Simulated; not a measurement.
HN, SMILES `[NH]` (excited singlet) (charge 0, multiplicity 1). This singlet is an excited state, 1.87 eV above the relaxed triplet at the level frozen-core CCSD(T)/cc-pV5Z.

Z-matrix (Å, degrees):
```
N
H 1 1.0397
```
Charge 0, multiplicity 1.

Frozen-core energies in 6-31g from the program at a geometry from B3LYP-D3(BJ)/def2-TZVP; the HF reference has <S^2> = 0.00 (restricted, and unstable towards unrestricted orbitals) and the T1 diagnostic is 0.005.

```json
[
 {"level": "HF", "energy (Ha)": "-54.83559", "error against full CI (mHa)": "104.15"},
 {"level": "MP2", "energy (Ha)": "-54.90624", "error against full CI (mHa)": "33.50"},
 {"level": "CCSD", "energy (Ha)": "-54.93064", "error against full CI (mHa)": "9.10"},
 {"level": "CCSD(T)", "energy (Ha)": "-54.93546", "error against full CI (mHa)": "4.28"},
 {"level": "full CI", "energy (Ha)": "-54.93974", "error against full CI (mHa)": "0.00"}
]
```
